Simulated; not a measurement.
A run for the program: R-RI-MP2/aug-cc-pVTZ on C3H6O (a complex), monomers drawn apart or pushed together. Files ending in .json are basis or fitting sets from the Basis Set Exchange.

Input:
```yaml
crystal:
  periodic: [false, false, false]
  atoms:
    - {symbol: C, position_ang: [-0.64136500, -0.46970023, 0.31486281]}
    - {symbol: C, position_ang: [0.20909778, 0.54510305, 0.24642289]}
    - {symbol: H, position_ang: [-0.35363594, -1.42338994, 0.74033070]}
    - {symbol: H, position_ang: [-1.65579124, -0.38897974, -0.05692089]}
    - {symbol: H, position_ang: [-0.07439980, 1.49796306, -0.18426060]}
    - {symbol: H, position_ang: [1.22466678, 0.46001702, 0.61344556]}
    - {symbol: C, position_ang: [-0.18253518, 0.20853358, 3.16046941]}
    - {symbol: O, position_ang: [0.70978132, -0.50570882, 3.52515978]}
    - {symbol: H, position_ang: [-0.02547184, 1.27996979, 2.93315253]}
    - {symbol: H, position_ang: [-1.21821236, -0.15937574, 3.03262748]}
basis:
  gaussian:
    orbitals: aug-cc-pVTZ
    fitting: {mean_field: def2-universal-JKFIT, correlation: aug-cc-pVTZ-RIFIT.json}
magnetization: {spin_polarized: false}
correlation: {method: mp2, electrons: outside_noble_gas}
scf: {lower_state_search: off}
```

The head of its log:

```
WARN dft: RAYON_NUM_THREADS=2 ignored (pool sized by the plan → 2); use --threads N
Functional definition: HF
these checks for a lower state are left out or cut short: stability, starts, cluster_reference, orbital_swaps, neighbouring_geometries, increment
integrals: 0.38 GiB planned
410 factors; integrals over basis functions are off by at most 9.6e-1 eV
mean field: 0.63 GiB planned
mean field evaluation 1: about -5220.1451 eV, gradient 4.1e1 eV
mean field evaluation 2: about -5222.6930 eV, gradient 2.7e1 eV
mean field evaluation 4: about -5223.8944 eV, gradient 1.6e0 eV
mean field evaluation 8: about -5223.9029 eV, gradient 3.0e-6 eV
mean field -5223.90287791 eV, -191.9748898746 hartree, gradient 3.0e-6 eV, S^2 0.000000; 0 other end points of the search recorded, 0 dependent functions left out
4 core orbitals not correlated
700 factors; their error is unknown
reference -5223.90287791 eV, -191.9748898746 hartree; 12, 12 occupied and 306, 306 virtual orbitals, 700 factors
```

Task: What total energy does the run end on?

Result: -192.7229 hartree.
